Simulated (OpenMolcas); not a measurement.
**NO2 (nitrogen dioxide): a chain of runs**

We compute a single-point energy (ROHF/STO-3G), then the energy (FCI/STO-3G) of NO2 (nitrogen dioxide). 

Program for the calculation: OpenMolcas 26.06.

1 further run of the same task is left out (set aside as unsound or not needed).

## Step 1: Starting point

NO2: 3 atoms, total charge 0, spin state doublet. As SMILES, `[O]N=O`. The N2–O3 distance was set to 2.070 Å, away from the relaxed value. At this shape a bond of the SMILES string is far longer than usual.

Bond lengths: O1–N2 1.183 Å. A long bond or contact: N2–O3 2.070 Å.

## Step 2: The energy at ROHF/STO-3G (run 1)

step1.input

```
&gateway
baslib=$CurrDir
coord
3
angstrom
O       -0.031122      -1.907539      -0.217761
N       -0.506352      -0.834459      -0.364271
O        0.055690       1.091300       0.145270
basis=STO-3G
group=NoSym
&seward
&scf
uhf
spin=2
prorbitals=1 1
&rasscf
fileorb=$Project.UnaOrb
spin=2
nactel=1 0 0
inactive=11
ras2=1
outorbitals=Canonical
orblisting=Nothing
```

The basis set STO-3G is read from a file made from the Basis Set Exchange's data (not shown).

Launch:

```bash
$ export MOLCAS_MEM=1860
$ pymolcas step1.input > step1.log
```

The program printed:

```text
--- Start Module: gateway ---
[...]
--- Stop Module: gateway /rc=_RC_ALL_IS_WELL_ ---
[...]
      Basis functions           15
[...]
--- Start Module: scf ---
[...]
       Convergence after  55 Iterations
[...]
::    Total SCF energy                               -201.3326029470
[...]
      Total spin, S                                     1.0162136169
[...]
--- Stop Module: scf /rc=_RC_ALL_IS_WELL_ ---
[...]
--- Start Module: rasscf ---
[...]
      Number of active orbitals                  1
[...]
      Spin quantum number                      0.5
[...]
      Active orbitals                            1
[...]
      Number of CSFs                             1
[...]
      Number of root(s) required                 1
[...]
      Convergence after 16 iterations
[...]
      printout of CI-coefficients larger than  0.05 for root  1
      energy=    -201.158640
      conf/sym  1     Coeff  Weight
             1  u   1.00000 1.00000
      Natural orbitals and occupation numbers for root  1
      sym 1:   1.000000
      ************************************************************************************************************************
      *                                                    Final results                                                     *
[...]
::    RASSCF root number  1 Total energy:   -201.15864042
[...]
      Total electronic charge=   23.000000
      Total            charge=   -0.000000
[...]
      Dipole Moment (debye):
      Origin of the operator (angstrom)=   -0.1456   -0.5379   -0.1361
                   X=  2.0926E-01               Y= -7.2980E-01               Z=  3.7433E-02           Total=  7.6014E-01
      Quadrupole Moment (debye*angstrom):
[...]
--- Stop Module: rasscf /rc=_RC_ALL_IS_WELL_ ---
[...]
```

Wall time 3.9 s (1 thread of Intel Xeon Platinum 8488C (Sapphire Rapids), shared host); peak memory 0.37 GiB.

## Step 3: The energy at FCI/STO-3G (run 2)

step2.inp

```
&GATEWAY
  BASLIB
  $CurrDir
  COORD
  3
  angstrom
  O       -0.031122      -1.907539      -0.217761
  N       -0.506352      -0.834459      -0.364271
  O        0.055690       1.091300       0.145270
  BASIS
  STO-3G
  GROUP
  NoSym

&SEWARD

&RASSCF
  FILEORB
  $CurrDir/step1.RasOrb
  SPIN
  2
  NACTEL
  17 0 0
  INACTIVE
  3
  RAS2
  12
  CIROOT
  3 3 1
  ORBLISTING
  Nothing
  ORBAPPEAR
  Compact
  CIONLY
```

The basis set STO-3G is read from a file made from the Basis Set Exchange's data (not shown).

Launch:

```bash
$ export MOLCAS_MEM=1860
$ pymolcas step2.inp > step2.log
```

The program printed:

```text
--- Start Module: gateway ---
[...]
--- Stop Module: gateway /rc=_RC_ALL_IS_WELL_ ---
--- Start Module: seward ---
[...]
      Basis functions           15
--- Stop Module: seward /rc=_RC_ALL_IS_WELL_ ---
--- Start Module: rasscf ---
[...]
      Number of active orbitals                 12
[...]
      Spin quantum number                      0.5
[...]
      Active orbitals                           12
[...]
      Number of CSFs                         56628
[...]
      Number of root(s) required                 3
[...]
      printout of CI-coefficients larger than  0.05 for root  1
      energy=    -201.474022
      conf/sym  111111111111     Coeff  Weight
             1  22222222u000   0.70034 0.49047
             5  2222222udu00  -0.31602 0.09987
            10  2222222uud00  -0.14859 0.02208
            15  22222220u200   0.40995 0.16806
            42  222222u2u0d0   0.19198 0.03686
            43  222222uu20d0  -0.11069 0.01225
[...]
      Natural orbitals and occupation numbers for root  1
      sym 1:   1.997770   1.999622   1.989481   1.959775   1.971130   1.911072   1.876095   1.411711   1.012664   0.617646
               0.221281   0.031755
      Natural orbitals and occupation numbers for root  2
      sym 1:   1.997754   1.999626   1.989619   1.971447   1.968815   1.900216   0.999566   1.373397   1.999538   0.657471
               0.110798   0.031754
      Natural orbitals and occupation numbers for root  3
      sym 1:   1.997755   1.999499   1.989165   1.933414   1.970497   1.962274   1.116612   1.008046   1.906069   0.164146
               0.920809   0.031714
[...]
::    RASSCF root number  1 Total energy:   -201.47402174
::    RASSCF root number  2 Total energy:   -201.46999959
::    RASSCF root number  3 Total energy:   -201.46220499
[...]
      Total electronic charge=   23.000000
      Total            charge=   -0.000000
[...]
      Dipole Moment (debye):
      Origin of the operator (angstrom)=   -0.1456   -0.5379   -0.1361
                   X=  2.1738E-01               Y= -4.2481E-01               Z=  7.3968E-02           Total=  4.8290E-01
      Quadrupole Moment (debye*angstrom):
[...]
--- Stop Module: rasscf /rc=_RC_ALL_IS_WELL_ ---
[...]
```

Run time: 78 s. Hardware: 1 thread of Intel Xeon Platinum 8488C (Sapphire Rapids), shared host; peak memory 0.37 GiB.

The roots found:

| excited state | energy (eV) |
| --- | --- |
| 1 | 0.109 |
| 2 | 0.322 |

## Step 4: Outcome

| quantity | value |
| --- | --- |
| run 1, ROHF/STO-3G: total energy | -201.15864 Eh |
| run 1, ROHF/STO-3G: dipole moment | 0.76 D |
| run 2, FCI/STO-3G: total energy | -201.47402 Eh |
| run 2, FCI/STO-3G: lowest excitation energy within this active space | 0.11 eV |

What this shows: The run (run 1, ROHF/STO-3G) may have ended on a state above the lowest. Mulliken charges (run 1, ROHF/STO-3G) run from -0.06 on O3 to +0.11 on N2. Excitation energies in a minimal basis are rough.
